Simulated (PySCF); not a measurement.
Job file and geometry (Å, from GFN2-xTB, normal-mode sample at 600 K) of an NMR shielding run on 2,2,2-trifluoroethylamine (C(CN)(F)(F)F, C2H4F3N), GIAO PBE0/pcSseg-1 NMR shielding, non-relativistic, gas phase in PySCF 2.14.0, density-fitted response routines; density fitting, a coarse starting grid and PySCF grid level 2 are the driver's defaults:

```
{"job": {"kind": "nmr", "xc": "PBE0", "basis": "pcSseg-1"}, "charge": 0, "multiplicity": 1}
N      1.436648    -0.298845     0.237868
C      0.303222     0.601556     0.344806
C     -1.021190    -0.053523    -0.276525
F     -1.341604    -1.176465     0.288379
F     -2.104646     0.717641    -0.398958
F     -0.683287    -0.508382    -1.510013
H      1.425768    -1.061331     0.917980
H      1.678188    -0.524768    -0.686400
H     -0.009259     0.929269     1.374793
H      0.402665     1.494828    -0.171296
```

Task: Write the output of this run.

Result: 
```
coarse grid: 8976 points
cycle   1  E = -432.2374692087  dE =  8.666e-01  |g| = 8.863e-01  |ddm| = 2.631e+00
cycle   2  E = -432.1028864291  dE =  1.346e-01  |g| = 1.308e+00  |ddm| = 1.042e+00
cycle   3  E = -432.3692177832  dE = -2.663e-01  |g| = 4.336e-02  |ddm| = 6.345e-01
cycle   4  E = -432.3694222085  dE = -2.044e-04  |g| = 3.076e-02  |ddm| = 4.782e-02
cycle   5  E = -432.3695968068  dE = -1.746e-04  |g| = 5.792e-03  |ddm| = 2.078e-02
cycle   6  E = -432.3696016778  dE = -4.871e-06  |g| = 1.871e-03  |ddm| = 4.241e-03
final grid: 89712 points
cycle   7  E = -432.4212573911  dE = -3.722e-05  |g| = 6.950e-03  |ddm| = 1.736e-02
cycle   8  E = -432.4212513260  dE =  6.065e-06  |g| = 9.379e-03  |ddm| = 9.848e-03
cycle   9  E = -432.4212664548  dE = -1.513e-05  |g| = 5.129e-04  |ddm| = 5.334e-03
cycle  10  E = -432.4212664930  dE = -3.822e-08  |g| = 2.118e-04  |ddm| = 4.360e-04
cycle  11  E = -432.4212664999  dE = -6.869e-09  |g| = 6.179e-05  |ddm| = 1.380e-04
cycle  12  E = -432.4212665005  dE = -6.055e-10  |g| = 1.269e-05  |ddm| = 4.368e-05
converged SCF energy = -432.4212665005

GIAO shielding tensors (ppm)
atom      isotropic    diamagn.    paramagn.     s11        s22        s33       span
  0 N      249.812     315.676     -65.864    209.755    264.197    275.483     65.728
  1 C      134.030     245.503    -111.474    105.303    136.352    160.434     55.131
  2 C       52.035     242.772    -190.737     45.776     49.844     60.483     14.707
  3 F      274.789     473.729    -198.940    204.307    291.699    328.359    124.052
  4 F      271.643     472.021    -200.378    189.374    277.517    348.040    158.667
  5 F      256.117     476.114    -219.998    158.539    257.523    352.289    193.750
  6 H       29.993      30.362      -0.369     23.149     26.678     40.152     17.003
  7 H       30.982      32.239      -1.257     23.546     28.336     41.062     17.516
  8 H       28.013      27.568       0.445     23.769     27.439     32.832      9.063
  9 H       29.760      30.267      -0.507     25.099     29.697     34.485      9.386
```

The geometry is no minimum: GFN2-xTB, normal-mode sample at 600 K.

Size and cost of the density-fitted run: 122 basis functions, 14 s wall time on 1 thread of an Arm Neoverse N1, shared host.
